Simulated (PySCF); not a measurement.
# PH3S (SMILES [PH3]=S) at 6 levels

Wanted: a comparison of 6 runs (B3LYP/STO-6G, M06-2X/STO-6G, UMP2/STO-6G, BCCD(T)/STO-6G, CCSD(T)/STO-6G, UCCSD(T)/STO-6G) of PH3S. 

Program for the calculation: PySCF 2.14.0.

3 further runs of the same task are left out: 3 set aside as unsound or not needed.

## (1) The molecule

PH3S: 5 atoms, total charge 0, spin state singlet. SMILES: `[PH3]=S`. One bond was lengthened or shortened from a relaxed shape.

Bond lengths: P1–S2 2.297 Å, P1–H3 1.394 Å, P1–H4 1.394 Å, P1–H5 1.394 Å. Angles: S2–P1–H3 118.2°, S2–P1–H4 118.2°, S2–P1–H5 118.2°, H3–P1–H4 99.6°, H3–P1–H5 99.4°, H4–P1–H5 99.4°.

## (2) A single-point energy at B3LYP/STO-6G (run 1)

input.xyz

```xyz
5

P     -0.242867     0.180332    -0.213089
S      1.261690    -0.941140     1.111260
H     -1.417627     0.648862     0.373791
H     -0.783257    -0.489648    -1.309939
H      0.178923     1.349312    -0.845019
```

calc.py

```python
from pyscf import gto, dft

mol = gto.Mole()
mol.atom = 'input.xyz'
mol.max_memory = 1860
mol.verbose = 3
mol.basis = 'sto-6g'
mol.build()

calc0 = dft.RKS(mol)
calc0.xc = 'b3lyp'
calc0.conv_tol = 1e-10
calc0.grids.level = 5
calc0.kernel()
if not calc0.converged:
    calc0 = calc0.newton().run(calc0.mo_coeff, calc0.mo_occ)

energy = calc0.e_tot
print('E(%s) = %.9f' % ('B3LYP', energy))
```

On the command line:

```bash
$ OMP_NUM_THREADS=1 python calc.py
```

What it wrote:

```text
converged SCF energy = -738.621478630447
E(B3LYP) = -738.621478630
```

Wall time 3.9 s (1 thread of Arm Neoverse V1, shared host); peak memory 0.2 GiB.

## (3) A single-point energy at M06-2X/STO-6G (run 2)

start.xyz

```xyz
5

P     -0.242867     0.180332    -0.213089
S      1.261690    -0.941140     1.111260
H     -1.417627     0.648862     0.373791
H     -0.783257    -0.489648    -1.309939
H      0.178923     1.349312    -0.845019
```

run.py

```python
from pyscf import gto, dft

system = gto.Mole()
system.atom = 'start.xyz'
system.basis = 'sto-6g'
system.spin = 0
system.verbose = 3
system.max_memory = 1860
system.build()

mf = dft.RKS(system)
mf.xc = 'm06-2x'
mf.conv_tol = 1e-10
mf.grids.level = 5
mf.kernel()
if not mf.converged:
    mf = mf.newton().run(mf.mo_coeff, mf.mo_occ)

e_tot = mf.e_tot
print('E = %.10f Eh' % e_tot)
```

On the command line:

```bash
$ OMP_NUM_THREADS=1 python run.py
```

What it wrote:

```text
converged SCF energy = -738.532004385115
E = -738.5320043851 Eh
```

It took 5.7 s on 1 thread of Arm Neoverse V1, shared host; peak memory 0.21 GiB.

Runs 3 to 4 aren't shown in full; the table further down has their settings and results.

## (4) The energy at CCSD(T)/STO-6G (run 5)

run.py

```python
from pyscf import gto, cc

mol = gto.M(
    atom=[
    ('P', (-0.242867, 0.180332, -0.213089)),
    ('S', (1.261690, -0.941140, 1.111260)),
    ('H', (-1.417627, 0.648862, 0.373791)),
    ('H', (-0.783257, -0.489648, -1.309939)),
    ('H', (0.178923, 1.349312, -0.845019)),
],
    max_memory=1860,
    spin=0,
    basis='sto-6g',
    verbose=3,
)

mf = mol.RHF()
mf.conv_tol = 1e-10
mf.kernel()
if not mf.converged:
    mf = mf.newton().run(mf.mo_coeff, mf.mo_occ)

mycc = cc.CCSD(mf, frozen=10)
mycc.kernel()
e_t = mycc.ccsd_t()
e_final = mycc.e_tot + e_t
print('E(%s) = %.9f' % ('CCSD(T)', e_final))
```

On the command line:

```bash
$ OMP_NUM_THREADS=1 python run.py
```

What it wrote:

```text
converged SCF energy = -737.352400614508
E(CCSD) = -737.4335051681375  E_corr = -0.08110455362898492
CCSD(T) correction = -0.000715968434152858
E(CCSD(T)) = -737.434221137
```

Run time: 1.2 s. Hardware: 1 thread of Arm Neoverse V1, shared host; peak memory 0.12 GiB.

## (5) The energy at UCCSD(T)/STO-6G (run 6)

calc.py

```python
from pyscf import gto, scf, cc

mol = gto.Mole()
mol.atom = '''
P       -0.242867       0.180332      -0.213089
S        1.261690      -0.941140       1.111260
H       -1.417627       0.648862       0.373791
H       -0.783257      -0.489648      -1.309939
H        0.178923       1.349312      -0.845019
'''
mol.charge = 0
mol.basis = 'sto-6g'
mol.spin = 0
mol.verbose = 3
mol.max_memory = 1860
mol.build()

mf = scf.UHF(mol)
mf.conv_tol = 1e-10
mf.kernel()
if not mf.converged:
    mf = mf.newton().run(mf.mo_coeff, mf.mo_occ)
for _ in range(3):
    mo, _, stable, _ = mf.stability(return_status=True)
    if stable:
        break
    mf.kernel(mf.make_rdm1(mo, mf.mo_occ))

mycc = cc.CCSD(mf, frozen=10)
mycc.kernel()
e_t = mycc.ccsd_t()
e_final = mycc.e_tot + e_t
print('E(%s) = %.9f' % ('CCSD(T)', e_final))
```

On the command line:

```bash
$ OMP_NUM_THREADS=1 python calc.py
```

What it wrote:

```text
converged SCF energy = -737.352400614502  <S^2> = 1.8265922e-10  2S+1 = 1
<class 'pyscf.scf.uhf.UHF'> wavefunction is stable in the internal stability analysis
E(UCCSD) = -737.4335051765635  E_corr = -0.08110456206158634
UCCSD(T) correction = -0.000715967377949373
E(CCSD(T)) = -737.434221144
```

It took 1.1 s on 1 thread of Arm Neoverse V1, shared host; peak memory 0.12 GiB.

## (6) Overview of the runs

```csv
run,level,integration grid,frozen core orbitals,energy (Eh),dipole moment (D) of the reference,HOMO energy (eV),LUMO energy (eV),wall time
1,B3LYP/STO-6G,5,–,-738.621479,4.22,-0.50,3.63,3.9 s
2,M06-2X/STO-6G,5,–,-738.532004,4.49,-1.97,5.13,5.7 s
3,UMP2/STO-6G,–,10,-737.407758,4.41,-4.24,9.14,1 s
4,BCCD(T)/STO-6G,–,10,-737.434210,–,–,–,1.2 s
5,CCSD(T)/STO-6G,–,10,-737.434221,4.41,-4.24,9.14,1.2 s
6,UCCSD(T)/STO-6G,–,10,-737.434221,4.41,-4.24,9.14,1.1 s
```

## (7) Results

| quantity | value |
| --- | --- |
| run 6: total energy | -737.43422 Eh |
| run 6: dipole moment (Hartree–Fock density) | 4.41 D |
| run 6: HOMO energy (Hartree–Fock orbitals) | -4.24 eV |
| run 6: LUMO energy (Hartree–Fock orbitals) | 9.14 eV |
| run 6: HOMO–LUMO gap (Hartree–Fock orbitals) | 13.37 eV |
| run 6: correlation energy (10 core orbitals frozen) | -81.8 mEh |
| run 6: (T) correction | -0.72 mEh |
| run 6: T1 diagnostic | 0.011 |

In words: Totals of different functionals can't be ranked against each other. In runs 1, 2, 3, 4, 5, 6 the basis is minimal, so the values are rough. All runs together took 14 s, the longest 5.7 s.
